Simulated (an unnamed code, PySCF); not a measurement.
Molecule: CH6NSi (charge 0, doublet). It need not be the lowest isomer of its formula. 
Structure (B3LYP-D3(BJ)/def2-TZVP (unnamed code) minimum search):
SMILES: C[N][SiH3]
```xyz
9

C     -1.5881    -0.1875     0.6057
N     -0.4980    -0.5685    -0.2285
Si     1.0262     0.2720    -0.2541
H     -2.2168    -1.0508     0.8464
H     -1.3150     0.3401     1.5300
H     -2.2318     0.4982     0.0294
H      2.1064    -0.7399    -0.2745
H      1.2300     1.1886     0.9022
H      1.0760     1.0611    -1.5106
```
Charge 0, spin multiplicity 2.


Wanted: enthalpy of formation at 298 K (from the atomisation energy, B3LYP-D3(BJ)/def2-TZVP harmonic zero-point and thermal terms from PySCF, and the atoms' enthalpies of formation in the G2/97 table, which holds older values for B and Si; no spin-orbit terms, and no core term in the frozen-core levels), in kcal/mol. Cores are frozen in the correlated levels unless marked. Open shells are spin-unrestricted. Spin-orbit coupling is left out. Non-relativistic. The coupled-cluster limit lacks core correlation, which all-electron functionals hold. CBS marks a two-point X^-3 extrapolation of the correlation energy; Hartree-Fock from the larger set.

```tsv
level	program	enthalpy of formation at 298 K (kcal/mol)
revPBE-D3(BJ)/def2-TZVPD	unnamed code + dftd3	49.4
```

Question: Estimate the value at CCSD(T)/CBS(aug-cc-pV(T+d)Z,aug-cc-pV(Q+d)Z) as computed with the unnamed code.

Answer: 44.0 kcal/mol, so revPBE-D3(BJ)/def2-TZVPD differs from it by 5.4 kcal/mol.
